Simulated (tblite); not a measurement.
Compound: C3H4Cl (doublet state).
Bonds: C1–C2 (double), C2–C3, C3–Cl4. Hydrogens: H5, H6 on C1; H7, H8 on C3.
Bond orders are those of one Lewis drawing.

Computed with GFN2-xTB (tblite), gas phase: L-BFGS steps from a force-field or distance-geometry start until the largest atomic force falls under 0.01 eV/Å.

Step 39: E = -350.4660 eV
```
atom  x, y, z in Å  |  force x, y, z in eV/Å
C1      1.4709   -0.3573   -0.1605   -0.065   0.165  -0.009
C2      0.2877    0.1352   -0.3181    0.045  -0.141   0.062
C3     -1.0216    0.3476    0.2066   -0.151  -0.014  -0.159
Cl4    -2.2741   -0.1332   -1.0682    0.063   0.038   0.110
H5      2.2005   -0.3448   -0.9530    0.093  -0.040  -0.089
H6      1.8449   -0.7523    0.7839    0.013  -0.020   0.058
H7     -1.2695   -0.2806    1.0680   -0.035  -0.035  -0.008
H8     -1.2298    1.3949    0.4166    0.038   0.048   0.035
```

Step 40: E = -350.4693 eV
```
atom  x, y, z in Å  |  force x, y, z in eV/Å
C1      1.4748   -0.3608   -0.1587   -0.059   0.199   0.000
C2      0.2844    0.1192   -0.3024    0.086  -0.184   0.098
C3     -1.0233    0.3433    0.2119   -0.146  -0.023  -0.159
Cl4    -2.2749   -0.1121   -1.0869    0.070   0.037   0.130
H5      2.1868   -0.3647   -0.9697    0.056  -0.059  -0.046
H6      1.8772   -0.7151    0.7926   -0.009   0.004  -0.011
H7     -1.2903   -0.2909    1.0638   -0.039  -0.022  -0.050
H8     -1.2256    1.3907    0.4248    0.041   0.049   0.039
```

Q: Estimate the geometry and energy of step 41. (The exact step hangs on the optimiser's Hessian estimate; all steps are aligned on step 40, rigid shifts and turns removed.)

A: E = -350.4558 eV, largest force 0.390 eV/Å
```
atom  x, y, z in Å  |  force x, y, z in eV/Å
C1      1.4736   -0.3537   -0.1599   -0.061   0.105  -0.063
C2      0.2909    0.1522   -0.3221    0.282  -0.212   0.166
C3     -1.0308    0.3559    0.2005   -0.064  -0.091   0.051
Cl4    -2.2667   -0.1737   -1.0456    0.042   0.019   0.074
H5      2.2311   -0.2893   -0.9419   -0.198  -0.045   0.225
H6      1.8262   -0.8464    0.7617   -0.138   0.171  -0.247
H7     -1.2691   -0.2464    1.0971    0.070   0.111  -0.228
H8     -1.2462    1.4109    0.3856    0.067  -0.058   0.022
```

The energy changes by +0.0135 eV. The first-order estimate −F·Δx gives +0.0075 eV and the mean of the old and new forces, exact on a quadratic surface, +0.0161 eV. The step makes an angle of 95° with the force vector and moves no atom by more than 0.144 Å.

The cost below is that of the whole relaxation. On one thread of an Arm Neoverse V2, on a shared host, this took 0.18 s wall.
